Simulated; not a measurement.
Results of PBE (PAW) for rock-salt LiI.

Input file:

Input:
```yaml
crystal:
  lattice:
    - [0.0, 2.9483575376, 2.9483575376]
    - [2.9483575376, 0.0, 2.9483575376]
    - [2.9483575376, 2.9483575376, 0.0]
  atoms:
    - { symbol: Li, position: [0.0, 0.0, 0.0] }
    - { symbol: I, position: [0.5, 0.5, 0.5] }
basis:
  ecutwfc: 520
  ecutrho_ratio: 4
  xc_grid: 2
kpoints:
  mp_grid: { grid: [10, 10, 10] }
hamiltonian:
  xc: pbe
  dispersion: none
  pseudopotentials: { kind: paw }
scf:
  occupations: { method: fermi_dirac, width: 0.01 }
  convergence: { dr2_threshold: 0.000000001 }
output:
  forces: true
  stress: true
  eigenvalues: true
```

### Question
How many irreducible k-points, plane waves at Γ does the program set up, and what pressure does the run end with?

### Answer
47 irreducible k-points, 1411 plane waves at Γ; P = 1.40 GPa, so the cell is compressed and would expand at this level.

From the output:

```
WARN output.stress: scf.convergence.dr2_threshold = 1e-9 eV is looser than the 2e-10 eV advised for a printed stress (1e-10 eV for each atom of the cell: 2)
Crystal: 2 atoms, lattice volume = 51.259 Å³
Basis set: ecut = 520 eV, 1411 PW (Γ), exchange–correlation on 64×64×64 points (8 copies of the dense FFT grid, shifted against one another)
Bands: 14, of which v1, the nominal top of the filled ones, is band 10 counted from 1 (9 counted from 0)
Symmetry: 48 space group operations
Space group: Fm-3m (ITA 225), of the structure as read, at distance tolerance 3.7e-5 Å
k-points: 47 of 1000
Functional: x = pbe(κ = 0.804, μ = 0.2195149727645171), c = pbe(β = 0.06672455060314922)
SCF iter   1: F=—  HF=-7719.987722 eV  |F-HF|=—  |Δ(HF+E_count)|=         —  Δρ=6.62e-4  dr2=4.03e-4
SCF iter   2: F=—  HF=-7719.987080 eV  |F-HF|=—  |Δ(HF+E_count)|=   6.42e-4  Δρ=5.16e-4  dr2=2.73e-4
  ...
SCF iter   6: F=—  HF=-7719.987045 eV  |F-HF|=—  |Δ(HF+E_count)|=   1.22e-6  Δρ=1.56e-6  dr2=2.54e-9
SCF iter   7: F=-7719.987045 eV  HF=-7719.987045 eV  |F-HF|=1.07e-10  |Δ(HF+E_count)|=   1.00e-9  Δρ=3.22e-7  dr2=1.02e-10
SCF 1 converged in 7 iterations: F = -7719.987045 eV  dr2 = 1.02e-10
SCF converged after 7 iterations
Free energy (F): -7719.987045 eV
Internal energy: -7719.987045 eV  (E = F + TS)
E sigma→0 (E₀):  -7719.987045 eV
Fermi energy:    6.910738 eV
--- Forces (eV/Å), atoms counted from 1 ---
  atom   1  Li    -0.00000000     0.00000000     0.00000000
  atom   2  I      0.00000000    -0.00000000     0.00000000
--- Stress (GPa, compression-positive) ---
        1.404623      -0.000000       0.000000
        0.000000       1.404623      -0.000000
        0.000000      -0.000000       1.404623
  P = ⅓ Tr σ = 1.4046 GPa (14.046 kbar)
```

The cell is one volume of an energy–volume scan, off the minimum.

The program is a code for electronic structure.
